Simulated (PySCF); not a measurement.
# C6H13+: runs on many settings

Aim: see how C6H13+ (`C[C+](C)C(C)C`) answers to the choice of functional, basis, grid and SCF options.

Computed with PySCF 2.14.0, with density-fitted response routines of our own, on a single molecule in the gas phase. Atoms count from 0, in the outputs and in this text.

## Step 1: The molecule as given

19 atoms, charge 1, multiplicity 1; geometry from: GFN2-xTB.

Bonds of the start (Å): C0–C1 1.45, C1–C2 1.45, C1–C3 1.46, C3–C4 1.52, C3–C5 1.56, C0–H6 1.09, C0–H7 1.10, C0–H8 1.09, C2–H9 1.09, C2–H10 1.09, C2–H11 1.10, C3–H12 1.10, C4–H13 1.09, C4–H14 1.09, C4–H15 1.09, C5–H16 1.09, C5–H17 1.09, C5–H18 1.09.

## Step 2: NMR shieldings: PBE0/3-21G

The job: settings as JSON, then the geometry in Å.

```
{"job": {"kind": "nmr", "xc": "PBE0", "basis": "3-21G", "pop": true, "scf": {"aux": "def2-universal-jfit", "max_cycle": 69}}, "charge": 1, "multiplicity": 1}
C     -1.860300    -0.531394     0.647870
C     -0.733879    -0.055801    -0.135206
C     -0.959327     0.927102    -1.175471
C      0.610640    -0.544956     0.148274
C      1.651672    -0.348104    -0.944005
C      1.026794     0.241004     1.432384
H     -1.587254    -1.219101     1.443927
H     -2.554541    -1.041420    -0.031022
H     -2.448827     0.300888     1.044006
H     -0.242060     1.749349    -1.099699
H     -1.975242     1.311816    -1.199073
H     -0.718799     0.475178    -2.145571
H      0.567070    -1.599093     0.444556
H      2.587679    -0.805914    -0.636807
H      1.337834    -0.821484    -1.871654
H      1.847103     0.703643    -1.136421
H      1.069400     1.308061     1.232195
H      2.020108    -0.099356     1.711262
H      0.352123     0.058834     2.262991
```

With the program's defaults for keys left out, this is: GIAO PBE0/3-21G NMR shielding, non-relativistic, gas phase.

Launch:

```console
$ OMP_NUM_THREADS=1 python probes_run.py task.json out
```

The driver reads the jobs from task.json and runs them one after another.

Standard output:

```text
final grid: 137088 points
cycle   1  E = -234.5672635619  dE =  6.314e-01  |g| = 3.897e-01  |ddm| = 3.744e+00
cycle   2  E = -234.5466167866  dE =  2.065e-02  |g| = 4.891e-01  |ddm| = 1.024e+00
cycle   3  E = -234.6074808267  dE = -6.086e-02  |g| = 4.255e-02  |ddm| = 5.469e-01
cycle   4  E = -234.6078520458  dE = -3.712e-04  |g| = 2.129e-02  |ddm| = 6.992e-02
cycle   5  E = -234.6079670946  dE = -1.150e-04  |g| = 2.274e-03  |ddm| = 2.330e-02
cycle   6  E = -234.6079683296  dE = -1.235e-06  |g| = 8.860e-04  |ddm| = 3.928e-03
cycle   7  E = -234.6079685510  dE = -2.214e-07  |g| = 9.725e-05  |ddm| = 1.437e-03
cycle   8  E = -234.6079685538  dE = -2.798e-09  |g| = 2.944e-05  |ddm| = 1.817e-04
cycle   9  E = -234.6079685541  dE = -2.319e-10  |g| = 1.032e-05  |ddm| = 4.479e-05
converged SCF energy = -234.6079685541

GIAO shielding tensors (ppm)
atom      isotropic    diamagn.    paramagn.     s11        s22        s33       span
  0 C      163.036     249.290     -86.254    127.833    171.871    189.404     61.571
  1 C      -89.191     248.480    -337.671   -247.075   -200.228    179.730    426.804
  2 C      168.057     250.160     -82.104    132.641    184.623    186.906     54.265
  3 C      147.596     242.179     -94.583    111.281    159.652    171.855     60.574
  4 C      188.684     246.154     -57.470    178.723    179.563    207.766     29.043
  5 C      179.594     246.409     -66.815    149.171    179.205    210.405     61.234
  6 H       28.893      29.640      -0.747     25.091     29.071     32.518      7.427
  7 H       28.864      28.585       0.279     25.456     26.953     34.183      8.727
  8 H       28.638      28.681      -0.043     25.796     26.917     33.200      7.404
  9 H       28.775      28.497       0.278     24.696     28.966     32.664      7.967
 10 H       28.913      30.483      -1.569     24.957     28.626     33.157      8.200
 11 H       29.159      28.743       0.417     24.351     28.755     34.372     10.021
 12 H       28.594      31.909      -3.315     24.484     28.251     33.047      8.563
 13 H       30.872      30.589       0.283     25.984     28.805     37.827     11.842
 14 H       31.414      30.051       1.363     26.872     28.692     38.676     11.804
 15 H       31.293      29.817       1.476     27.833     29.985     36.062      8.229
 16 H       31.804      29.457       2.346     27.641     30.108     37.662     10.021
 17 H       30.010      30.334      -0.324     25.717     27.825     36.488     10.771
 18 H       31.262      29.849       1.413     26.119     30.033     37.635     11.516
```

Run time: 8.1 s. Hardware: 1 thread of Intel Xeon Platinum 8375C at 2.90GHz, shared host; peak memory 0.52 GiB.

It converged, yet the result is unsound: the fitting basis def2-universal-jfit is not made for Coulomb and exchange fitting here.

## Step 3: NMR shieldings: PBE0/6-31G*

The job, as its differences from that of step 2:

```diff
@@ -1,2 +1,2 @@
-{"job": {"kind": "nmr", "xc": "PBE0", "basis": "3-21G", "pop": true, "scf": {"aux": "def2-universal-jfit", "max_cycle": 69}}, "charge": 1, "multiplicity": 1}
+{"job": {"kind": "nmr", "xc": "PBE0", "basis": "6-31G*", "pop": true}, "charge": 1, "multiplicity": 1}
 C     -1.860300    -0.531394     0.647870
```

Level: GIAO PBE0/6-31G* NMR shielding, non-relativistic, gas phase.

Standard output:

```text
coarse grid: 14576 points
cycle   1  E = -235.8861851927  dE =  7.187e-01  |g| = 4.412e-01  |ddm| = 3.525e+00
cycle   2  E = -235.8620330967  dE =  2.415e-02  |g| = 5.430e-01  |ddm| = 8.637e-01
cycle   3  E = -235.9342807670  dE = -7.225e-02  |g| = 6.742e-02  |ddm| = 4.627e-01
cycle   4  E = -235.9353489324  dE = -1.068e-03  |g| = 2.307e-02  |ddm| = 8.175e-02
cycle   5  E = -235.9354880823  dE = -1.391e-04  |g| = 3.110e-03  |ddm| = 2.193e-02
cycle   6  E = -235.9354902152  dE = -2.133e-06  |g| = 1.189e-03  |ddm| = 4.095e-03
final grid: 137088 points
cycle   7  E = -235.8810719698  dE = -5.277e-05  |g| = 8.754e-03  |ddm| = 3.310e-02
cycle   8  E = -235.8810711096  dE =  8.602e-07  |g| = 9.110e-03  |ddm| = 1.565e-02
cycle   9  E = -235.8810925145  dE = -2.140e-05  |g| = 5.487e-04  |ddm| = 8.010e-03
cycle  10  E = -235.8810925796  dE = -6.509e-08  |g| = 2.317e-04  |ddm| = 7.393e-04
cycle  11  E = -235.8810925933  dE = -1.366e-08  |g| = 3.741e-05  |ddm| = 2.284e-04
cycle  12  E = -235.8810925936  dE = -3.049e-10  |g| = 1.764e-05  |ddm| = 5.663e-05
converged SCF energy = -235.8810925936

GIAO shielding tensors (ppm)
atom      isotropic    diamagn.    paramagn.     s11        s22        s33       span
  0 C      150.715     253.477    -102.762    116.074    158.859    177.212     61.138
  1 C     -127.818     250.685    -378.503   -300.739   -248.905    166.191    466.930
  2 C      156.184     254.887     -98.702    121.273    172.055    175.226     53.954
  3 C      132.346     247.970    -115.624     96.049    143.012    157.977     61.928
  4 C      176.548     249.451     -72.903    166.822    167.785    195.037     28.215
  5 C      166.755     249.345     -82.590    136.065    166.563    197.636     61.571
  6 H       28.540      30.210      -1.669     25.005     29.502     31.114      6.110
  7 H       28.533      27.989       0.544     25.136     27.454     33.010      7.875
  8 H       28.339      28.759      -0.420     25.452     27.477     32.086      6.634
  9 H       28.446      30.376      -1.929     24.474     29.277     31.588      7.114
 10 H       28.592      29.855      -1.263     24.800     28.977     32.000      7.200
 11 H       28.826      29.476      -0.650     23.967     29.144     33.369      9.402
 12 H       27.824      31.209      -3.385     23.481     28.246     31.745      8.264
 13 H       30.358      29.610       0.748     25.787     28.685     36.601     10.814
 14 H       30.827      30.375       0.452     26.834     28.286     37.361     10.527
 15 H       30.762      31.022      -0.260     27.804     29.505     34.975      7.171
 16 H       31.213      30.766       0.447     27.343     29.858     36.438      9.095
 17 H       29.426      29.408       0.018     25.564     27.585     35.131      9.567
 18 H       30.653      30.324       0.329     25.856     29.546     36.557     10.701
```

Run time: 13 s. Hardware: 1 thread of Intel Xeon Platinum 8375C at 2.90GHz, shared host; peak memory 0.57 GiB.

The references, computed at this level on geometries of the same kind, shield at (ppm): ¹H TMS 32.41, ¹³C TMS 196.4. Their shielding less the atom's gives the shift. The references are single molecules in the gas phase. Atoms listed in one row are averaged.

```
                       atoms                  environment  σ (ppm)  δ (ppm)
                          C1           carbocation centre   -127.8    324.2
                          C3                       sp3 CH    132.3     64.0
                      C0, C2                methyl carbon    153.4     42.9
                      C4, C5                methyl carbon    171.7     24.7
                         H12        hydrogen on an sp3 CH    27.82     4.59
    H6, H7, H8, H9, H10, H11  hydrogen on a methyl carbon    28.55     3.87
H13, H14, H15, H16, H17, H18  hydrogen on a methyl carbon    30.54     1.87
```

The run also stored atomic charges by several schemes (e):

```
 atoms  Mulliken    IAO  Hirshfeld  ESP fit
C0, C2     -0.64  -0.45      -0.06    -0.61
    C1      0.33   0.36       0.24     0.54
    C3     -0.28  -0.12       0.01     0.18
C4, C5     -0.55  -0.42      -0.07    -0.55
```

Mayer bond orders: C0–C1 1.09, C1–C2 1.10, C1–C3 1.10, C3–C4 1.00, C3–C5 0.89.

(Continued in part 2 of 3.)
